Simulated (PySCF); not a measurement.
# LiAl⁻ at other levels of theory

Starting from one script, swap the method and compare what comes out for LiAl⁻.

Method: each script names its method and basis; program: PySCF 2.14.0.

1 further run of the same task is left out (it didn't finish).

**1. Starting geometry**

LiAl⁻: 2 atoms, charge -1, spin multiplicity 2.

No contacts short enough for the rule that draws bonds.

**2. Base script**

File input.py:

```python
from pyscf import gto, scf

mol = gto.M(
    atom='Li 0 0 0; Al 0 0 2.58',
    basis='6-311++g**',
    charge=-1,
    spin=1,
    verbose=4,
)
mf = scf.UHF(mol)
mf = mf.density_fit(auxbasis='def2-universal-jkfit')
mf.kernel()
mf.dip_moment()
print('orbital energies (hartree):', [e[max(0, n-3):n+3].round(4) for e, n in zip(mf.mo_energy, mol.nelec)])
```

Launch:

```sh
$ OMP_NUM_THREADS=1 python input.py
```

Standard output:

```text
PySCF version 2.14.0

[INPUT] verbose = 4
[INPUT] num. atoms = 2
[INPUT] num. electrons = 17
[INPUT] charge = -1
[INPUT] spin (= nelec alpha-beta = 2S) = 1
[INPUT] symmetry False subgroup None
[INPUT] Mole.unit = angstrom
[INPUT] Symbol           X                Y                Z      unit          X                Y                Z       unit  Magmom
[INPUT]  1 Li     0.000000000000   0.000000000000   0.000000000000 AA    0.000000000000   0.000000000000   0.000000000000 Bohr   0.0
[INPUT]  2 Al     0.000000000000   0.000000000000   2.580000000000 AA    0.000000000000   0.000000000000   4.875493401378 Bohr   0.0

nuclear repulsion = 7.99919039762791
number of shells = 24
number of NR pGTOs = 84
number of NR cGTOs = 52
basis = 6-311++g**
ecp = {}

******** <class 'pyscf.df.df_jk.DFUHF'> ********
method = DFUHF
initial guess = minao
damping factor = 0
level_shift factor = 0
DIIS = <class 'pyscf.scf.diis.CDIIS'>
diis_start_cycle = 1
diis_space = 8
diis_damp = 0
SCF conv_tol = 1e-09
SCF conv_tol_grad = None
SCF max_cycles = 50
direct_scf = False
number electrons alpha = 9  beta = 8
Set gradient conv threshold to 3.16228e-05
******** <class 'pyscf.df.df.DF'> ********
auxbasis = def2-universal-jkfit
init E= -249.227367864978

[... the frontier-level lines of each cycle are left out ...]

cycle= 1 E= -249.29475542345  delta_E= -0.0674  |g|= 0.0647  |ddm|= 0.775
cycle= 2 E= -249.304334071491  delta_E= -0.00958  |g|= 0.0285  |ddm|= 0.357
cycle= 3 E= -249.3059895172  delta_E= -0.00166  |g|= 0.0124  |ddm|= 0.156
cycle= 4 E= -249.306996924382  delta_E= -0.00101  |g|= 0.00693  |ddm|= 0.14
cycle= 5 E= -249.30752243793  delta_E= -0.000526  |g|= 0.00793  |ddm|= 0.0518
cycle= 6 E= -249.307256317027  delta_E= 0.000266  |g|= 0.00695  |ddm|= 0.0208
cycle= 7 E= -249.30677441975  delta_E= 0.000482  |g|= 0.00325  |ddm|= 0.094
cycle= 8 E= -249.3068780691  delta_E= -0.000104  |g|= 0.00197  |ddm|= 0.0571
cycle= 9 E= -249.306944934632  delta_E= -6.69e-05  |g|= 0.00113  |ddm|= 0.0484
cycle= 10 E= -249.306963311207  delta_E= -1.84e-05  |g|= 0.000498  |ddm|= 0.0213
cycle= 11 E= -249.306967117581  delta_E= -3.81e-06  |g|= 0.00017  |ddm|= 0.0135
cycle= 12 E= -249.306967388241  delta_E= -2.71e-07  |g|= 6.21e-05  |ddm|= 0.00435
cycle= 13 E= -249.306967420328  delta_E= -3.21e-08  |g|= 3.73e-05  |ddm|= 0.0014
cycle= 14 E= -249.306967437563  delta_E= -1.72e-08  |g|= 1.89e-05  |ddm|= 0.00114
cycle= 15 E= -249.306967442582  delta_E= -5.02e-09  |g|= 1.09e-05  |ddm|= 0.000518
cycle= 16 E= -249.306967444266  delta_E= -1.68e-09  |g|= 8.56e-06  |ddm|= 0.00025
cycle= 17 E= -249.306967444727  delta_E= -4.61e-10  |g|= 4.8e-06  |ddm|= 0.000228
Extra cycle  E= -249.306967444935  delta_E= -2.08e-10  |g|= 5.33e-06  |ddm|= 3.5e-05
converged SCF energy = -249.306967444935  <S^2> = 0.76537398  2S+1 = 2.0153153

WARN: System has nonzero charge -1; the dipole moment is origin-dependent.
Location of origin: [0. 0. 0.]

Dipole moment(X, Y, Z, Debye): -0.00000, -0.00000, -6.85974
orbital energies (hartree): [array([-0.2667, -0.0454, -0.0266,  0.0836,  0.0841,  0.0875]), array([-2.2961, -0.2229, -0.016 ,  0.084 ,  0.0843,  0.086 ])]
```

Wall time 0.95 s (1 thread of Arm Neoverse V1, shared host); peak memory 0.11 GiB.

In short: E(SCF) = -249.306967 Eh, ⟨S²⟩ = 0.765.

The bond length is a typed value, not an optimised one. The dipole of an ion depends on the origin.

[end of part 1 of 4]
